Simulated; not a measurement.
Input (HSE06/def2-TZVPD):

Input:
```yaml
crystal:
  periodic: [false, false, false]
  atoms:
    - {symbol: C, position_ang: [-1.14659696, 0.19791697, -0.22441083]}
    - {symbol: C, position_ang: [0.29908017, 0.28010746, 0.19941501]}
    - {symbol: O, position_ang: [1.10260842, -0.59140783, 0.04547012]}
    - {symbol: H, position_ang: [-1.30678397, 1.04312765, -0.90390711]}
    - {symbol: H, position_ang: [-1.73428594, 0.36827811, 0.68517969]}
    - {symbol: H, position_ang: [-1.36107743, -0.76000289, -0.68891824]}
    - {symbol: H, position_ang: [0.66638069, 1.21171322, 0.69385963]}
basis:
  gaussian:
    orbitals: def2-TZVPD
hamiltonian:
  xc: {name: HSE06}
total_charge: 1
magnetization: {spin_polarized: true, initial_magnetization: 1}
output: {forces: true}
```

End of the output:

```
integrals: 0.05 GiB planned
736 factors; their error is unknown
integrals: 0.08 GiB planned
110 factors; integrals over basis functions are off by at most 1.2e-6 eV
mean field: 0.65 GiB planned
mean field evaluation 1: about -4163.7367 eV, gradient 4.7e1 eV
mean field evaluation 2: about -4158.6181 eV, gradient 5.9e1 eV
mean field evaluation 4: about -4172.4391 eV, gradient 4.4e0 eV
mean field evaluation 8: about -4172.5240 eV, gradient 1.7e-1 eV
mean field evaluation 16: about -4172.5181 eV, gradient 3.7e-4 eV
mean field -4172.51808469 eV, -153.3372113781 hartree, gradient 1.8e-5 eV, S^2 0.757952; 0 other end points of the search recorded, 0 dependent functions left out
the calculation of the forces begins
reference -4172.51811897 eV, -153.3372126377 hartree; 12, 11 occupied and 138, 139 virtual orbitals, 736 factors
Total energy: -4172.51811897 eV, -153.3372126377 hartree
Atom 0 at    -1.146597     0.197917    -0.224411 Å, force     0.318411    -0.030231     0.072822 eV/Å
Atom 1 at     0.299080     0.280107     0.199415 Å, force    -0.231860    -0.080186    -0.096429 eV/Å
Atom 2 at     1.102608    -0.591408     0.045470 Å, force    -0.089905     0.099062     0.017883 eV/Å
Atom 3 at    -1.306784     1.043128    -0.903907 Å, force     0.000100     0.042237    -0.017089 eV/Å
Atom 4 at    -1.734286     0.368278     0.685180 Å, force    -0.014955     0.018471     0.038873 eV/Å
Atom 5 at    -1.361077    -0.760003    -0.688918 Å, force    -0.011565    -0.044841    -0.022154 eV/Å
Atom 6 at     0.666381     1.211713     0.693860 Å, force     0.029775    -0.004511     0.006094 eV/Å
Dipole moment:    -0.220897     0.405946     0.112970 e Å
```
